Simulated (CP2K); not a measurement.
**revPBE-D3(BJ)/TZV2P-MOLOPT-PBE-GTH (core potential) run of SiH3OF (SMILES O[SiH2]F)**

What is the energy change on altering one bond length of SiH3OF at revPBE-D3(BJ)/TZV2P-MOLOPT-PBE-GTH (core potential)? 

The results are computed with CP2K 2026.2.

1 further run of the same task is left out (set aside as unsound or not needed).

### Step 1. The system as given

The species is SiH3OF (6 atoms), meant as a singlet with charge 0. SMILES: `O[SiH2]F`. The coordinates come from a PBE0-D4/def2-TZVP relaxation. This is one conformer, not always the lowest.

Bond lengths: O1–Si2 1.630 Å, Si2–F3 1.596 Å, O1–H4 0.958 Å, Si2–H5 1.474 Å, Si2–H6 1.482 Å. Angles: O1–Si2–F3 111.0°, O1–Si2–H5 106.4°, O1–Si2–H6 111.7°, F3–Si2–H5 108.2°, F3–Si2–H6 106.0°, Si2–O1–H4 119.1°, H5–Si2–H6 113.7°.

### Step 2. The energy at revPBE-D3(BJ)/TZV2P-MOLOPT-PBE-GTH (core potential)

job.inp reads:

```
&GLOBAL
   PROJECT_NAME job
   RUN_TYPE ENERGY
   PRINT_LEVEL MEDIUM
&END
&FORCE_EVAL
   METHOD QS
   &DFT
      BASIS_SET_FILE_NAME BASIS_MOLOPT_UZH
      POTENTIAL_FILE_NAME POTENTIAL_UZH
      &QS
         METHOD GPW
         EPS_DEFAULT 1.0E-10
      &END
      &MGRID
         CUTOFF 400
         REL_CUTOFF 50
         NGRIDS 4
      &END
      &POISSON
         PERIODIC NONE
         POISSON_SOLVER MULTIPOLE
      &END
      &SCF
         SCF_GUESS ATOMIC
         EPS_SCF 1.0E-06
         MAX_SCF 100
         ADDED_MOS 3
         &DIAGONALIZATION
            ALGORITHM STANDARD
         &END
         &MIXING
            METHOD BROYDEN_MIXING
            ALPHA 0.3
            NBUFFER 8
         &END
      &END
      &XC
         &XC_FUNCTIONAL
            &PBE
               PARAMETRIZATION REVPBE
            &END
         &END
         &VDW_POTENTIAL
            POTENTIAL_TYPE PAIR_POTENTIAL
            &PAIR_POTENTIAL
               TYPE DFTD3(BJ)
               PARAMETER_FILE_NAME dftd3.dat
               REFERENCE_FUNCTIONAL revPBE
               R_CUTOFF 15
            &END
         &END
      &END
      &PRINT
         &MOMENTS
            PERIODIC F
            REFERENCE COM
            MAX_MOMENT 1
         &END
         &MO ON
            ENERGIES T
            OCCUPATION_NUMBERS T
            NDIGITS 6
            &EACH
               QS_SCF 0
            &END
            ADD_LAST NUMERIC
         &END
         &HIRSHFELD OFF
         &END
      &END
   &END
   &SUBSYS
      &CELL
         ABC 10.3 9.3 9.3
         PERIODIC NONE
      &END
      &COORD
         O     -0.853500    -0.209200    -0.924100
         Si     0.378300    -0.009300     0.123900
         F      0.180800    -0.922800     1.417800
         H     -1.714200     0.150200    -0.705600
         H      1.595600    -0.458500    -0.575800
         H      0.455100     1.385600     0.617600
      &END
      &TOPOLOGY
         &CENTER_COORDINATES
         &END
      &END
      &KIND O
         BASIS_SET TZV2P-MOLOPT-PBE-GTH-q6
         POTENTIAL GTH-PBE-q6
      &END
      &KIND Si
         BASIS_SET TZV2P-MOLOPT-PBE-GTH-q4
         POTENTIAL GTH-PBE-q4
      &END
      &KIND F
         BASIS_SET TZV2P-MOLOPT-PBE-GTH-q7
         POTENTIAL GTH-PBE-q7
      &END
      &KIND H
         BASIS_SET TZV2P-MOLOPT-PBE-GTH-q1
         POTENTIAL GTH-PBE-q1
      &END
   &END
&END
```

Started as:

```
OMP_NUM_THREADS=1 cp2k.psmp job.inp > job.out
```

The log of the run, cut to the lines that bear on the results:

```text
CP2K| version string:                                       CP2K version 2026.2
[...]
 GLOBAL| Method name                                                        CP2K
[...]
 GLOBAL| Run type                                                         ENERGY
[...]
 DFT| Spin restricted Kohn-Sham (RKS) calculation                            RKS
 DFT| Multiplicity                                                             1
[...]
 DFT| Charge                                                                   0
[...]
 FUNCTIONAL| PBE:
[...]
 QS| Method:                                                                 GPW
[...]
 QS| Density cutoff [a.u.]:                                                200.0
[...]
 QS| Relative density cutoff [a.u.]:                                        25.0
[...]
                             - Atoms:                                          6
[...]
                             - Spherical basis functions:                    129
[...]
 Number of electrons:                                                         20
[...]
     1 NoMix/Diag. 0.30E+00    0.9     0.75335743       -45.8266330861 -4.58E+01
[...]
    23 Broy./Diag. 0.30E+00    1.1     0.00000031       -46.1359495165  1.19E-06
  *** SCF run converged in    23 steps ***
[...]
  Overlap energy of the core charge distribution:               0.00000007047923
  Self energy of the core charge distribution:               -120.37225345749970
  Core Hamiltonian energy:                                     33.95569958087673
  Hartree energy:                                              50.88651135069521
  Exchange-correlation energy:                                -10.59874005088037
  Dispersion energy:                                           -0.00716701020693
  Total energy:                                               -46.13594951653582
[...]
                     Mulliken Population Analysis
 #  Atom  Element  Kind  Atomic population                           Net charge
       1     O        1          6.348134                             -0.348134
       2     Si       2          3.242520                              0.757480
       3     F        3          7.360382                             -0.360382
       4     H        4          0.874221                              0.125779
       5     H        4          1.080458                             -0.080458
       6     H        4          1.094285                             -0.094285
 # Total charge                             20.000000                  0.000000
[...]
  Dipole moment [Debye]
    X= -0.7857460E+00 Y=  0.1275481E+01 Z= -0.3127545E+00  Total=      1.5303801
 ENERGY| Total FORCE_EVAL ( QS ) energy [hartree]            -46.135949516535824
[...]
```

It took 26 s on 1 thread of Arm Neoverse V2, shared host; peak memory 1.3 GiB.

### Step 3. The distorted shape, same level

molecule.xyz reads:

```xyz
6

O     -1.038240    -0.239180    -1.081274
Si     0.378300    -0.009300     0.123900
F      0.180800    -0.922800     1.417800
H     -1.898940     0.120220    -0.862774
H      1.595600    -0.458500    -0.575800
H      0.455100     1.385600     0.617600
```

job.inp reads:

```
&GLOBAL
 PROJECT job
 RUN_TYPE ENERGY
 PRINT_LEVEL MEDIUM
&END GLOBAL
&FORCE_EVAL
 METHOD QS
 &DFT
  BASIS_SET_FILE_NAME BASIS_MOLOPT_UZH
  POTENTIAL_FILE_NAME POTENTIAL_UZH
  &QS
   METHOD GPW
   EPS_DEFAULT 1.0E-10
  &END QS
  &MGRID
   CUTOFF 400
   REL_CUTOFF 50
   NGRIDS 4
  &END MGRID
  &POISSON
   PERIODIC NONE
   POISSON_SOLVER MULTIPOLE
  &END POISSON
  &SCF
   SCF_GUESS ATOMIC
   EPS_SCF 1.0E-06
   MAX_SCF 150
   ADDED_MOS 3
   &DIAGONALIZATION
    ALGORITHM STANDARD
   &END DIAGONALIZATION
   &MIXING
    METHOD BROYDEN_MIXING
    ALPHA 0.3
    NBUFFER 8
   &END MIXING
  &END SCF
  &XC
   &XC_FUNCTIONAL
    &PBE
     PARAMETRIZATION REVPBE
    &END PBE
   &END XC_FUNCTIONAL
   &VDW_POTENTIAL
    POTENTIAL_TYPE PAIR_POTENTIAL
    &PAIR_POTENTIAL
     TYPE DFTD3(BJ)
     PARAMETER_FILE_NAME dftd3.dat
     REFERENCE_FUNCTIONAL revPBE
     R_CUTOFF 15
    &END PAIR_POTENTIAL
   &END VDW_POTENTIAL
  &END XC
  &PRINT
   &MOMENTS
    PERIODIC F
    REFERENCE COM
    MAX_MOMENT 1
   &END MOMENTS
   &MO ON
    ENERGIES T
    OCCUPATION_NUMBERS T
    NDIGITS 6
    &EACH
     QS_SCF 0
    &END EACH
    ADD_LAST NUMERIC
   &END MO
   &HIRSHFELD OFF
   &END HIRSHFELD
  &END PRINT
 &END DFT
 &SUBSYS
  &CELL
   ABC 10.5 9.3 9.5
   PERIODIC NONE
  &END CELL
  &TOPOLOGY
   COORD_FILE_NAME molecule.xyz
   COORD_FILE_FORMAT XYZ
   &CENTER_COORDINATES
   &END CENTER_COORDINATES
  &END TOPOLOGY
  &KIND O
   BASIS_SET TZV2P-MOLOPT-PBE-GTH-q6
   POTENTIAL GTH-PBE-q6
  &END KIND
  &KIND Si
   BASIS_SET TZV2P-MOLOPT-PBE-GTH-q4
   POTENTIAL GTH-PBE-q4
  &END KIND
  &KIND F
   BASIS_SET TZV2P-MOLOPT-PBE-GTH-q7
   POTENTIAL GTH-PBE-q7
  &END KIND
  &KIND H
   BASIS_SET TZV2P-MOLOPT-PBE-GTH-q1
   POTENTIAL GTH-PBE-q1
  &END KIND
 &END SUBSYS
&END FORCE_EVAL
```

Started as:

```
OMP_NUM_THREADS=1 cp2k.psmp -i job.inp -o job.out
```

The log of the run, cut to the lines that bear on the results:

```text
CP2K| version string:                                       CP2K version 2026.2
[...]
 GLOBAL| Method name                                                        CP2K
[...]
 GLOBAL| Run type                                                         ENERGY
[...]
 DFT| Spin restricted Kohn-Sham (RKS) calculation                            RKS
 DFT| Multiplicity                                                             1
[...]
 DFT| Charge                                                                   0
[...]
 FUNCTIONAL| PBE:
[...]
 QS| Method:                                                                 GPW
[...]
 QS| Density cutoff [a.u.]:                                                200.0
[...]
 QS| Relative density cutoff [a.u.]:                                        25.0
[...]
                             - Atoms:                                          6
[...]
                             - Spherical basis functions:                    129
[...]
 Number of electrons:                                                         20
[...]
     1 NoMix/Diag. 0.30E+00    1.0     0.74831614       -45.7588344365 -4.58E+01
[...]
    23 Broy./Diag. 0.30E+00    1.3     0.00000036       -46.1152667841  1.91E-06
  *** SCF run converged in    23 steps ***
[...]
  Overlap energy of the core charge distribution:               0.00000006311591
  Self energy of the core charge distribution:               -120.37225345749970
  Core Hamiltonian energy:                                     33.67338781961845
  Hartree energy:                                              51.10823076957911
  Exchange-correlation energy:                                -10.51774822946083
  Dispersion energy:                                           -0.00688374949295
  Total energy:                                               -46.11526678414000
[...]
  Dipole moment [Debye]
    X=  0.6997459E-01 Y=  0.1362488E+01 Z=  0.2818194E+00  Total=      1.3930877
 ENERGY| Total FORCE_EVAL ( QS ) energy [hartree]            -46.115266784140005
[...]
```

It took 28 s on 1 thread of Arm Neoverse V2, shared host; peak memory 1.4 GiB.

### Step 4. Results

Level: revPBE-D3(BJ)/TZV2P-MOLOPT-PBE-GTH (core potential).

```
                                                          quantity          value
                                         first shape: total energy   -46.13595 Eh
                                        first shape: dipole moment         1.53 D
                                          first shape: HOMO energy       -7.82 eV
                                          first shape: LUMO energy       -0.59 eV
                                        first shape: HOMO–LUMO gap        7.23 eV
                                    first shape: dispersion energy  -18.82 kJ/mol
                                     distorted shape: total energy   -46.11527 Eh
                                    distorted shape: dipole moment         1.39 D
                                      distorted shape: HOMO energy       -7.29 eV
                                      distorted shape: LUMO energy       -0.96 eV
                                    distorted shape: HOMO–LUMO gap        6.33 eV
                                distorted shape: dispersion energy  -18.07 kJ/mol
energy change with the O1–Si2 bond stretched from 1.630 to 1.874 Å       0.563 eV
```

In words: With the O1–Si2 bond stretched from 1.630 to 1.874 Å the energy rises by 0.56 eV (13.0 kcal/mol). The first shape isn't relaxed at this level, so the change isn't measured from a minimum.
